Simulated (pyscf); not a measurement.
H₃C–AlH₂ (SMILES [CH3][AlH2]) + NH₃ (SMILES N) → H₃C–AlH–NH₂ (SMILES [CH3][AlH][NH2]) + H₂ (SMILES [H][H]) (four-centre exchange; singlet surface; Al–H, H–N broken, Al–N, H–H formed). PySCF, gas phase, ωB97X-D3(BJ)/def2-SVP geometries. Energies in kcal/mol from the separated reactants.

```json
[
 {"level": "ωB97X-D3(BJ)/def2-TZVP", "barrier": "(withheld)", "reaction energy": "-20.0"},
 {"level": "PBE/def2-TZVP", "barrier": "(withheld)", "reaction energy": "(withheld)"},
 {"level": "B3LYP-D3(BJ)/def2-TZVP", "barrier": "0.1", "reaction energy": "-20.1"},
 {"level": "M06-2X/def2-TZVP", "barrier": "-1.0", "reaction energy": "-23.2"},
 {"level": "ωB97M-D3(BJ)/def2-TZVP", "barrier": "1.3", "reaction energy": "-19.3"},
 {"level": "HF/def2-TZVP", "barrier": "15.7", "reaction energy": "-15.7"}
]
```

Question: Fill in the missing entries.

Answer: 
- ωB97X-D3(BJ)/def2-TZVP, barrier: 0.1
- PBE/def2-TZVP, barrier: -2.8
- PBE/def2-TZVP, reaction energy: -19.0

On the reactant side the descent ends in an adduct with a Al–N contact, 30.6 kcal/mol under the separated species and 30.7 kcal/mol under the saddle at ωB97X-D3(BJ)/def2-TZVP. At PBE, M06-2X the saddle lies under the separated reactants, which points to a path from their complex (located at ωB97X-D3(BJ) alone). What is counted as formed (Al–N) is already present as a longer contact in the reactant adduct; forming that adduct is a step of its own. At the saddle there is also a short Al–H contact that neither side keeps. One saddle was located; it need not be the lowest between these sides.
